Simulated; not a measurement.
Calculated with an electronic-structure code (gas phase, PBE0-D4/def2-TZVP geometries, no zero-point term in ΔE). CBS: MP2 limit from def2 TZ/QZ plus the TZ coupled-cluster correction, frozen cores. This one scheme is used for every species. Functionals use def2-TZVPP. B3LYP here is the variant with VWN-RPA as its local correlation; programs differ in this. Each species was taken in one conformer, which may not be the lowest.

Reaction (hydrogenolysis of a C–O bond): `OC(O)(F)Cl` + H₂ → `OC(F)Cl` + H₂O

**Question.** Is it downhill or uphill in electronic energy at CCSD(T)/CBS, and by how much? (An estimate is asked.)

**Answer.** The calculation gave: Downhill: ΔE = -66.7 kJ/mol.

**Question.** What do these levels give: LDA (SPW92), PBE-D4, BLYP-D4, r2SCAN-D4, ωB97X-V, B2PLYP, BLYP, B3LYP, r2SCAN0, BHLYP, MP2/def2-TZVPP, HF/CBS(def2)? (Estimate.)

**Answer.** The program gave: LDA (SPW92) -45.2, PBE-D4 -58.4, BLYP-D4 -61.1, r2SCAN-D4 -52.5, ωB97X-V -55.7, B2PLYP -65.7, BLYP -68.8, B3LYP -68.3, r2SCAN0 -57.0, BHLYP -67.7, MP2/def2-TZVPP -62.6, HF/CBS(def2) -71.6 kJ/mol.

**Question.** What do rigid-rotor, harmonic-oscillator terms from PBE0-D4/def2-TZVP frequencies (298.15 K, 1 bar) make of the CCSD(T)/CBS value? (An estimate is asked.)

**Answer.** Computed: ΔZPE = +20.3 kJ/mol, ΔH = -47.8 kJ/mol, ΔS = 38 J/(mol·K), ΔG = -59.0 kJ/mol.

Largest T1 diagnostic among the species: 0.011.

At CCSD(T), def2-SVP lies +30.3 kJ/mol from the extrapolated value and def2-TZVPP +4.7 kJ/mol. The D4 term adds +5.5 kJ/mol with B3LYP and +2.8 kJ/mol with PBE0; it sums over pairs of atoms, weighted by their polarisabilities, and B3LYP, whose exchange is more repulsive, gets the larger term.

Wall-clock times of runs on species here (2 to 7 atoms): CCSD(T)/def2-SVP single point (4 runs), 0.1 to 4.1 s each; PBE0-D4/def2-TZVPP single point (4 runs), 0.05 to 3.4 s each; wB97X-V/def2-TZVPP single point (4 runs), 0.15 to 8.5 s each; PBE0-D4/def2-TZVP vibrational analysis (4 runs), 0.15 s to 1.9 min each. They ran on 2 threads of Arm Neoverse V1 or Arm Neoverse V2 (where recorded). Some hosts were shared, and the program was a development build.
